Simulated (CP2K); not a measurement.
# PBE/DZVP-MOLOPT-SR-GTH (core potential) run of BH2F (SMILES BF)

What is the energy change on altering one bond length of BH2F at PBE/DZVP-MOLOPT-SR-GTH (core potential)? 

The calculation is run with CP2K 2026.2.

1 further run of the same task is left out (set aside as unsound or not needed).

## 1. The system as given

BH2F: 4 atoms, total charge 0, spin state singlet. As SMILES, `BF`. The coordinates come from a PBE0-D4/def2-TZVP relaxation.

Bond lengths: B1–F2 1.317 Å, B1–H3 1.197 Å, B1–H4 1.198 Å. Angles: F2–B1–H3 117.8°, F2–B1–H4 117.8°, H3–B1–H4 124.4°.

## 2. A single-point energy at PBE/DZVP-MOLOPT-SR-GTH (core potential)

Input file molecule.xyz:

```xyz
4

B     -0.027300    -0.004000    -0.030800
F      1.061200    -0.296700     0.649900
H     -1.012500    -0.649100     0.186200
H      0.034200     0.889600    -0.825600
```

Input file calc.inp:

```
&GLOBAL
    PROJECT calc
    RUN_TYPE ENERGY
    PRINT_LEVEL MEDIUM
&END GLOBAL

&FORCE_EVAL
    METHOD QS
    &DFT
        BASIS_SET_FILE_NAME BASIS_MOLOPT
        POTENTIAL_FILE_NAME GTH_POTENTIALS
        &QS
            METHOD GPW
            EPS_DEFAULT 1.0E-10
        &END QS
        &MGRID
            CUTOFF 400
            REL_CUTOFF 50
            NGRIDS 4
        &END MGRID
        &POISSON
            PERIODIC NONE
            POISSON_SOLVER MULTIPOLE
        &END POISSON
        &SCF
            SCF_GUESS ATOMIC
            EPS_SCF 1.0E-06
            MAX_SCF 150
            ADDED_MOS 3
            &DIAGONALIZATION
                ALGORITHM STANDARD
            &END DIAGONALIZATION
            &MIXING
                METHOD BROYDEN_MIXING
                ALPHA 0.3
                NBUFFER 8
            &END MIXING
        &END SCF
        &XC
            &XC_FUNCTIONAL PBE
            &END XC_FUNCTIONAL
        &END XC
        &PRINT
            &MOMENTS
                PERIODIC F
                REFERENCE COM
                MAX_MOMENT 1
            &END MOMENTS
            &MO ON
                ENERGIES T
                OCCUPATION_NUMBERS T
                NDIGITS 6
                &EACH
                    QS_SCF 0
                &END EACH
                ADD_LAST NUMERIC
            &END MO
            &HIRSHFELD OFF
            &END HIRSHFELD
        &END PRINT
    &END DFT
    &SUBSYS
        &CELL
            ABC 9.1 8.5 8.5
            PERIODIC NONE
        &END CELL
        &TOPOLOGY
            COORD_FILE_NAME molecule.xyz
            COORD_FILE_FORMAT XYZ
            &CENTER_COORDINATES
            &END CENTER_COORDINATES
        &END TOPOLOGY
        &KIND B
            BASIS_SET DZVP-MOLOPT-SR-GTH-q3
            POTENTIAL GTH-PBE-q3
        &END KIND
        &KIND F
            BASIS_SET DZVP-MOLOPT-SR-GTH-q7
            POTENTIAL GTH-PBE-q7
        &END KIND
        &KIND H
            BASIS_SET DZVP-MOLOPT-SR-GTH-q1
            POTENTIAL GTH-PBE-q1
        &END KIND
    &END SUBSYS
&END FORCE_EVAL
```

The run is started by

```bash
$ OMP_NUM_THREADS=1 cp2k.psmp -i calc.inp -o calc.out
```

The log of the run:

```text
CP2K| version string:                                       CP2K version 2026.2
[...]
 GLOBAL| Method name                                                        CP2K
[...]
 GLOBAL| Run type                                                         ENERGY
[...]
 DFT| Spin restricted Kohn-Sham (RKS) calculation                            RKS
 DFT| Multiplicity                                                             1
[...]
 DFT| Charge                                                                   0
[...]
 FUNCTIONAL| PBE:
 QS| Method:                                                                 GPW
[...]
 QS| Density cutoff [a.u.]:                                                200.0
[...]
 QS| Relative density cutoff [a.u.]:                                        25.0
[...]
                             - Atoms:                                          4
[...]
                             - Spherical basis functions:                     36
[...]
 Number of electrons:                                                         12
[...]
     1 NoMix/Diag. 0.30E+00    0.8     1.28359900       -27.9060012486 -2.79E+01
[...]
    15 Broy./Diag. 0.30E+00    0.8     0.00000066       -28.2714726255 -9.64E-06
  *** SCF run converged in    15 steps ***
[...]
  Overlap energy of the core charge distribution:               0.00000396542628
  Self energy of the core charge distribution:                -73.19281962379665
  Core Hamiltonian energy:                                     21.14631490159183
  Hartree energy:                                              30.20117352051023
  Exchange-correlation energy:                                 -6.42614538921208
  Total energy:                                               -28.27147262548039
[...]
                     Mulliken Population Analysis
 #  Atom  Element  Kind  Atomic population                           Net charge
       1     B        1          2.968077                              0.031923
       2     F        2          7.168328                             -0.168328
       3     H        3          0.931816                              0.068184
       4     H        3          0.931779                              0.068221
 # Total charge                             12.000000                 -0.000000
[...]
  Dipole moment [Debye]
    X= -0.5962761E+00 Y=  0.1608193E+00 Z= -0.3736255E+00  Total=      0.7218061
 ENERGY| Total FORCE_EVAL ( QS ) energy [hartree]            -28.271472625480392
[...]
```

Wall time 14 s (1 thread of Arm Neoverse V2, shared host); peak memory 1 GiB.

## 3. The distorted shape

Input file molecule.xyz:

```xyz
4

B      0.120516     0.092789    -0.063358
F      1.209016    -0.199911     0.617342
H     -1.012500    -0.649100     0.186200
H      0.182016     0.986389    -0.858158
```

Input file gas.inp:

```
&FORCE_EVAL
    METHOD Quickstep
    &DFT
        BASIS_SET_FILE_NAME BASIS_MOLOPT
        POTENTIAL_FILE_NAME GTH_POTENTIALS
        &QS
            METHOD GPW
            EPS_DEFAULT 1.0E-10
        &END QS
        &MGRID
            CUTOFF 400
            REL_CUTOFF 50
            NGRIDS 4
        &END MGRID
        &POISSON
            PERIODIC NONE
            POISSON_SOLVER MULTIPOLE
        &END POISSON
        ! self-consistent field
        &SCF
            SCF_GUESS ATOMIC
            EPS_SCF 1.0E-06
            MAX_SCF 100
            ADDED_MOS 5
            &DIAGONALIZATION
                ALGORITHM STANDARD
            &END DIAGONALIZATION
            &MIXING
                METHOD PULAY_MIXING
                ALPHA 0.2
                NBUFFER 4
            &END MIXING
        &END SCF
        &XC
            &XC_FUNCTIONAL PBE
            &END XC_FUNCTIONAL
        &END XC
        &PRINT
            &MOMENTS
                PERIODIC F
                REFERENCE COM
                MAX_MOMENT 1
            &END MOMENTS
            &MO ON
                ENERGIES T
                OCCUPATION_NUMBERS T
                NDIGITS 6
                &EACH
                    QS_SCF 0
                &END EACH
                ADD_LAST NUMERIC
            &END MO
            &HIRSHFELD OFF
            &END HIRSHFELD
        &END PRINT
    &END DFT
    ! atoms, cell and kinds
    &SUBSYS
        ! vacuum box
        &CELL
            ABC 9.2 8.6 8.5
            PERIODIC NONE
        &END CELL
        &TOPOLOGY
            COORD_FILE_NAME molecule.xyz
            COORD_FILE_FORMAT XYZ
            &CENTER_COORDINATES
            &END CENTER_COORDINATES
        &END TOPOLOGY
        &KIND B
            BASIS_SET DZVP-MOLOPT-SR-GTH-q3
            POTENTIAL GTH-PBE-q3
        &END KIND
        &KIND F
            BASIS_SET DZVP-MOLOPT-SR-GTH-q7
            POTENTIAL GTH-PBE-q7
        &END KIND
        &KIND H
            BASIS_SET DZVP-MOLOPT-SR-GTH-q1
            POTENTIAL GTH-PBE-q1
        &END KIND
    &END SUBSYS
&END FORCE_EVAL
&GLOBAL
    PROJECT gas
    RUN_TYPE ENERGY
    PRINT_LEVEL MEDIUM
&END GLOBAL
```

The run is started by

```bash
$ OMP_NUM_THREADS=1 cp2k.psmp -i gas.inp -o gas.out
```

The log of the run:

```text
CP2K| version string:                                       CP2K version 2026.2
[...]
 GLOBAL| Method name                                                        CP2K
[...]
 GLOBAL| Run type                                                         ENERGY
[...]
 DFT| Spin restricted Kohn-Sham (RKS) calculation                            RKS
 DFT| Multiplicity                                                             1
[...]
 DFT| Charge                                                                   0
[...]
 FUNCTIONAL| PBE:
 QS| Method:                                                                 GPW
[...]
 QS| Density cutoff [a.u.]:                                                200.0
[...]
 QS| Relative density cutoff [a.u.]:                                        25.0
[...]
                             - Atoms:                                          4
[...]
                             - Spherical basis functions:                     36
[...]
 Number of electrons:                                                         12
[...]
     1 NoMix/Diag. 0.20E+00    0.7     1.17809915       -27.8889711774 -2.79E+01
[...]
    14 Pulay/Diag. 0.20E+00    0.8     0.00000043       -28.2609822815  2.20E-05
  *** SCF run converged in    14 steps ***
[...]
  Overlap energy of the core charge distribution:               0.00000253864367
  Self energy of the core charge distribution:                -73.19281962379665
  Core Hamiltonian energy:                                     21.02809181306755
  Hartree energy:                                              30.28604945619219
  Exchange-correlation energy:                                 -6.38230646559728
  Total energy:                                               -28.26098228149053
[...]
                     Mulliken Population Analysis
 #  Atom  Element  Kind  Atomic population                           Net charge
       1     B        1          3.028950                             -0.028950
       2     F        2          7.155722                             -0.155722
       3     H        3          0.890638                              0.109362
       4     H        3          0.924690                              0.075310
 # Total charge                             12.000000                 -0.000000
[...]
  Dipole moment [Debye]
    X= -0.4557357E+00 Y=  0.2444465E+00 Z= -0.3965221E+00  Total=      0.6516739
 ENERGY| Total FORCE_EVAL ( QS ) energy [hartree]            -28.260982281490527
[...]
```

It took 12 s on 1 thread of Arm Neoverse V2, shared host; peak memory 0.83 GiB.

## 4. Outcome

At PBE/DZVP-MOLOPT-SR-GTH (core potential):

| quantity | value |
| --- | --- |
| first shape: total energy | -28.27147 Eh |
| first shape: dipole moment | 0.72 D |
| first shape: HOMO energy | -7.68 eV |
| first shape: LUMO energy | -2.09 eV |
| first shape: HOMO–LUMO gap | 5.59 eV |
| distorted shape: total energy | -28.26098 Eh |
| distorted shape: dipole moment | 0.65 D |
| distorted shape: HOMO energy | -7.50 eV |
| distorted shape: LUMO energy | -2.15 eV |
| distorted shape: HOMO–LUMO gap | 5.35 eV |
| energy change with the B1–H3 bond stretched from 1.197 to 1.377 Å | 0.285 eV |

**Reading.** With the B1–H3 bond stretched from 1.197 to 1.377 Å the energy rises by 0.29 eV (27.5 kJ/mol). The first shape isn't relaxed at this level, so the change isn't measured from a minimum.
